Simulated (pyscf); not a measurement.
Optimised with ωB97X-D3(BJ)/def2-SVP in PySCF.

Question: Estimate by transition-state theory the rate constant of H₃Si–GeH₃ + F–F → F–SiH₂–GeH₃ + HF (singlet surface; H–Si, F–F broken, F–Si, F–H formed) at 900 K, with ωB97M-D3(BJ)/def2-TZVP energies (ideal gas, 1 atm, RRHO with modes under 100 cm⁻¹ raised to 100, one conformer, R ln 2 for chiral ones without a mode under 150 cm⁻¹; no tunnelling).

Answer: The electronic barrier is 16.5 kcal/mol and the thermal terms add +25.4, so ΔG‡ = 41.9 kcal/mol. With k_BT/h = 1.88e+13 s⁻¹ and RT = 1.788 kcal/mol, and a volume of 1.23e-19 cm³ per molecule at 1 atm, k = 1.5e-16 cm³ molecule⁻¹ s⁻¹. Wigner's tunnelling factor for 539i cm⁻¹ would be 1.03. A shift of 1 kcal/mol in the barrier changes k by a factor 1.7. At the saddle there is also a short F–Si contact that neither side keeps. From the product side, F–SiH₂• + GeH₃• + HF lies, by one bond made or cut, 94.4 kcal/mol under this saddle at ωB97M-D3(BJ)/def2-TZVP. One saddle was located; it need not be the lowest between these sides. A restricted solution here is unstable towards spin polarisation, so biradical character is likely and single-reference numbers are less safe. Elements up to Kr have no core potential and no relativistic terms here.
